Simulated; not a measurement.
# C2H3NS: rigid scan of one bond length from a Python script

How does the energy of C2H3NS change as one bond is stretched? Aim: a rigid scan of one bond length, for C2H3NS, run from a script. SMILES: SC1C=N1.

Computed with the Python package of the program. Level of theory: B3LYP/6-31G*.

**1. Starting point**

Bond lengths: S1–C2 1.672 Å, C2–C3 1.405 Å, C2–N4 1.480 Å, C3–N4 1.174 Å, S1–H5 1.369 Å, C2–H6 1.096 Å, C3–H7 1.122 Å. Angles: S1–C2–C3 117.1°, S1–C2–N4 116.3°, S1–C2–H6 118.8°, C3–C2–N4 47.9°, C3–C2–H6 122.1°, N4–C2–H6 113.8°, C2–S1–H5 97.8°, C2–C3–N4 69.4°, C2–C3–H7 135.5°, N4–C3–H7 154.2°, C2–N4–C3 62.7°.

The script holds or builds the structure itself.

**2. The script**

The input, scan_c2h3ns.py:

```python
"""Stretching a bond of C2H3NS, the rest held rigid."""

import dft as az
import matplotlib.pyplot as plt
import numpy as np

geometry = (
    az.Crystal.molecule()
    .atom("S", [-0.4911, 0.871, -1.3077])
    .atom("C", [0.2928, 0.4248, 0.0996])
    .atom("C", [0.4241, -0.9514, 0.3505])
    .atom("N", [-0.4426, -0.4939, 0.9966])
    .atom("H", [-1.7747, 0.6601, -0.8797])
    .atom("H", [0.8939, 1.1724, 0.6291])
    .atom("H", [1.1587, -1.751, 0.066])
)

symbols = [site.symbol for site in geometry.cartesian_sites]
start = np.array([site.position_ang for site in geometry.cartesian_sites])
axis = (start[4] - start[0]) / np.linalg.norm(start[4] - start[0])
moving = [4]
lengths, energies = [1.205, 1.26, 1.315, 1.369, 1.424, 1.479, 1.534, 1.616], []
for length in lengths:
    xyz = start.copy()
    xyz[moving] += (length - np.linalg.norm(start[4] - start[0])) * axis
    point = az.Crystal.molecule()
    for symbol, place in zip(symbols, xyz):
        point = point.atom(symbol, place.tolist())
    calc = (
        point.calculation()
        .basis(gaussian="6-31G*")
        .functional("b3lyp")
    )
    r = calc.run(threads=1).report
    energies.append(r["free_energy_ev"])
    print(f"r = {length:6.3f} A  E = {energies[-1]:.5f} eV  <S^2> = {abs(r['mean_field']['state']['spin_squared']):.3f}")

# quartic fit about the minimum
fit = np.polynomial.Polynomial.fit(lengths, np.array(energies) - min(energies), 4).convert()
roots = [r.real for r in fit.deriv().roots() if abs(r.imag) < 1e-9 and fit.deriv(2)(r.real) > 0]
r_e = min(roots, key=lambda r: abs(r - lengths[int(np.argmin(energies))]))
print(f"minimum of the fit at {r_e:.4f} A, force constant {fit.deriv(2)(r_e):.2f} eV/A^2")
plt.figure(figsize=(4.5, 3))
plt.plot(lengths, np.array(energies) - min(energies), "o-")
plt.xlabel("bond length (A)")
plt.ylabel("E - E(min) (eV)")
plt.tight_layout()
plt.savefig("scan.png", dpi=100)
```

**3. Launch**

Run with:

```
$ python scan_c2h3ns.py
```

What it wrote:

```text
r =  1.205 A  E = -14444.31310 eV  <S^2> = 0.000
r =  1.260 A  E = -14444.54844 eV  <S^2> = 0.000
r =  1.315 A  E = -14444.65860 eV  <S^2> = 0.000
r =  1.369 A  E = -14444.67546 eV  <S^2> = 0.000
r =  1.424 A  E = -14444.62373 eV  <S^2> = 0.000
r =  1.479 A  E = -14444.52131 eV  <S^2> = 0.000
r =  1.534 A  E = -14444.38285 eV  <S^2> = 0.000
r =  1.616 A  E = -14444.13306 eV  <S^2> = 0.000
minimum of the fit at 1.3533 A, force constant 25.24 eV/A^2
```

It took 26 s on 1 thread of Arm Neoverse N1, shared host; peak memory 0.23 GiB.

**4. The engine's runs**

The 8 runs, in the order started:

| run | distance (Å) | energy from run 4 (eV) | SCF cycles | CPU time (s) |
| --- | --- | --- | --- | --- |
| 1 | 1.21 | 0.3624 | 17 | 3 |
| 2 | 1.26 | 0.1270 | 17 | 3 |
| 3 | 1.31 | 0.0169 | 17 | 3 |
| 4 | 1.37 | 0.0000 | 17 | 3 |
| 5 | 1.42 | 0.0517 | 17 | 3 |
| 6 | 1.48 | 0.1541 | 17 | 3 |
| 7 | 1.53 | 0.2926 | 17 | 3 |
| 8 | 1.62 | 0.5424 | 17 | 3 |

**5. What came out**

| quantity | value |
| --- | --- |
| bond length at the fit's minimum | 1.3533 Å |
| runs compared | 8 |
| range of energy | 0.542 eV |
| lowest point, distance (Å) | 1.37 |

The lowest point, at 1.37, lies inside the range. The ends stand 0.362 and 0.542 eV above it. The distance scanned is the script's pair 0, 4. What to keep in mind:
- The rest of the molecule is held rigid at a force-field or estimated start geometry, and the basis set is modest; single-reference methods fail as a bond breaks.
- b3lyp holds the VWN-RPA fit, as in Gaussian; the form of ORCA and Turbomole is b3lyp5.
- The orbitals are restricted, so S² is zero by construction.
